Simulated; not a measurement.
The input, for the program:

```yaml
crystal:
  periodic: [false, false, false]
  atoms:
    - {symbol: Hf, position_ang: [1.622767, 0.300000, -1.010752]}
    - {symbol: H, position_ang: [1.572767, 0.000000, -1.060752]}
    - {symbol: H, position_ang: [1.572767, 0.000000, 1.060752]}
basis:
  gaussian: {orbitals: def2-SVP, fitting: {mean_field: def2-universal-jkfit}}
magnetization: {spin_polarized: false}
hamiltonian: {xc: {name: r2SCAN}}
correlation: {method: bccd_t, electrons: all}
```

```sh
$ dft run in.yaml --threads 1 --pin off --events-out ev --progress --plain --max-ram 2393MiB
```

Task: How does this run end?

Result: Converged. The input was made wrong on purpose (atoms on top of each other), so the run isn't a sound calculation of what was asked.
```
263 factors; integrals over basis functions are off by at most 3.9e-1 eV
mean field evaluation 1: about -995.7763 eV, gradient 2.7e1 eV
mean field evaluation 2: about -995.7697 eV, gradient 2.7e1 eV
mean field evaluation 4: about -1000.5742 eV, gradient 7.2e0 eV
mean field evaluation 8: about -1000.9308 eV, gradient 3.8e-1 eV
mean field evaluation 16: about -1000.9329 eV, gradient 2.5e-4 eV
mean field evaluation 32: about -998.1565 eV, gradient 3.7e0 eV
mean field evaluation 64: about -1000.9297 eV, gradient 1.8e-1 eV
mean field evaluation 96: about -997.4317 eV, gradient 1.7e1 eV
mean field evaluation 128: about -1000.2693 eV, gradient 1.0e-2 eV
mean field evaluation 160: about -994.9170 eV, gradient 1.7e1 eV
...
cycle  13  -6.32251076 eV  change    2.3e-4 eV  update   3.1e-4
cycle  14  -6.32243950 eV  change    7.1e-5 eV  update   2.2e-4
cycle  15  -6.32240832 eV  change    3.1e-5 eV  update   1.6e-4
cycle  16  -6.32242753 eV  change   -1.9e-5 eV  update   1.2e-4
cycle  17  -6.32245362 eV  change   -2.6e-5 eV  update   8.2e-5
cycle  18  -6.32244706 eV  change    6.6e-6 eV  update   5.4e-5
cycle  19  -6.32245745 eV  change   -1.0e-5 eV  update   3.8e-5
cycle  20  -6.32245860 eV  change   -1.2e-6 eV  update   2.7e-5
cycle  21  -6.32245399 eV  change    4.6e-6 eV  update   2.0e-5
cycle  22  -6.32245033 eV  change    3.7e-6 eV  update   1.3e-5
perturbative correction -0.27028200 eV, -0.0099326804 hartree
Total energy: -990.58390007 eV, -36.4032868856 hartree
```

Timing: the BCCD(T)/def2-SVP run behind this (3 atoms in its input) took 13 s of wall time on one thread of Arm Neoverse V2. The host was shared, so the time is rough. The program was a development build.
